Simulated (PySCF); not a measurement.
Allylamine, C3H7N.
Atom-mapped SMILES: `[CH2:1]=[CH:2][CH2:3][NH2:4]` (hydrogens: H5, H6 on C1; H7 on C2; H8, H9 on C3; H10, H11 on N4)

Geometry (GFN2-xTB, Å), atoms numbered from 1 in this order:
```
atom  x, y, z in Å
C1     1.796    0.030   -0.428
C2     0.711    0.201    0.303
C3    -0.597   -0.484    0.055
N4    -1.679    0.491    0.113
H5     2.718    0.542   -0.211
H6     1.813   -0.640   -1.273
H7     0.704    0.882    1.142
H8    -0.776   -1.208    0.860
H9    -0.550   -1.039   -0.897
H10   -2.574    0.038   -0.034
H11   -1.559    1.188   -0.615
```

The calculation used PySCF 2.14.0, density-fitted response routines, TDDFT PBE0/def2-SVPD, vertical, gas phase, core orbitals frozen in the response.

Frontier orbitals with the atoms that hold most of them (Löwdin shares over 4%, at most four atoms; ? is withheld):

```json
{"orbital": "LUMO+2", "ε (eV)": "1.54", "atoms": "C1 28%, H5 17%, H10 11%, H6 9%"}
{"orbital": "LUMO+1", "ε (eV)": "1.01", "atoms": "C3 20%, C1 16%, H9 13%, C2 10%"}
{"orbital": "LUMO", "ε (eV)": "?", "atoms": "?"}
{"orbital": "HOMO", "ε (eV)": "-6.97", "atoms": "N4 58%, C3 13%, H9 6%, H11 5%"}
{"orbital": "HOMO-1", "ε (eV)": "-7.68", "atoms": "?"}
{"orbital": "HOMO-2", "ε (eV)": "-9.66", "atoms": "C2 23%, C1 19%, C3 18%, H7 9%"}
{"orbital": "HOMO-3", "ε (eV)": "-10.76", "atoms": "C2 21%, C3 20%, C1 14%, N4 14%"}
```

(1) Give the leading atoms of the HOMO-1.

(2) Which atoms hold the LUMO, and with what shares?

(3) What is the LUMO energy, and the HOMO–LUMO gap?

## Answers

(1) C1 (bonded to C and 2 H) 36%; C2 (bonded to 2 C and H) 34%; N4 (bonded to C and 2 H) 9%; C3 (bonded to C, N and 2 H) 7%. By element: carbon 77%, nitrogen 9%.

(2) C1 (bonded to C and 2 H) 32%; C2 (bonded to 2 C and H) 30%; C3 (bonded to C, N and 2 H) 7%; H6 (bonded to C) 6%. By element: carbon 69%, hydrogen 6% or more.

(3) ε(LUMO) = 0.22 eV; the gap is 7.19 eV (0.2641 hartree).

The HOMO–LUMO gap is 7.19 eV. Where does the response calculation put the lowest singlet, and from which orbitals?

S1 is at 5.92 eV (f = 0.017), 1.27 eV below the gap, made of HOMO→LUMO (95%). 

Give energy, strength and leading configuration of S1 and S2, and follow the Löwdin shares of the leading atoms from the occupied to the empty orbital.

- S1 (5.92 eV, f 0.017), HOMO→LUMO (95%): N4 58% → at most 6%, C3 13% → 7%, C1 at most 6% → 32%, C2 at most 6% → 30%
- S2 (6.63 eV, f 0.0096), HOMO→LUMO+1 (89%): N4 58% → at most 10%, C3 13% → 20%, C1 at most 6% → 16%

On one thread of an x86-64 server (shared host), this took 13 s wall.

One conformer stands for the species.
